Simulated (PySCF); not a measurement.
CHF3O.
Bonds: O1–C2, C2–F3, C2–F4, C2–F5. Hydrogens: H6 on O1.

All values: wB97X-D/pcSseg-2 (PySCF, non-relativistic), on one gas-phase PBE0-D3(BJ)/def2-TZVP geometry that isn't relaxed in the solvent. The solvent is an IEF-PCM continuum (Bondi radii, 1.10 Å for H, scaled by 1.2). Specific hydrogen bonds and non-electrostatic terms are outside this model.

Gas phase at wB97X-D/pcSseg-2: HOMO -12.61 eV, LUMO 2.05 eV, dipole 1.99 D.

Question: What does the continuum do to the energy, the frontier levels and the dipole at wB97X-D/pcSseg-2 in chloroform?

Answer: 
```tsv
solvent	ε	E(solvent) − E(gas) (kJ/mol)	polarisation term (kJ/mol)	distortion of the solute (kJ/mol)	HOMO (eV)	LUMO (eV)	dipole (D)
chloroform	4.711	-15.25	-16.60	1.35	-12.41	2.71	2.28
```

The polarisation term is half the interaction of the solute with the surface charges that it induces; the rest is the cost of distorting the solute's density. The sum is the electrostatic part of solvation alone.

Question: Which radius a makes the point-dipole formula ΔE = −[(ε − 1)/(2ε + 1)]·μ²/a³ give the value in chloroform, with the gas-phase dipole?

Answer: μ = 0.785 au and |ΔE| = 0.00581 Eh give a = 1.78 Å; the farthest nucleus lies 1.59 Å from the centroid of the nuclei. The formula assumes a rigid point dipole at the centre of a sphere.

The values belong to the conformer `[OH:1][C:2]([F:3])([F:4])[F:5]`: H–O1–C2–F3 -60°.

wB97X-D is run here without its empirical dispersion term; that term would change no orbital, density or response property at a fixed geometry.

Two timed runs behind this (wB97X-D/pcSseg-2 NMR shielding; inputs of 6 atoms) needed 23 s of wall time each, on one thread of Arm Neoverse N1. The hosts were shared with other jobs.
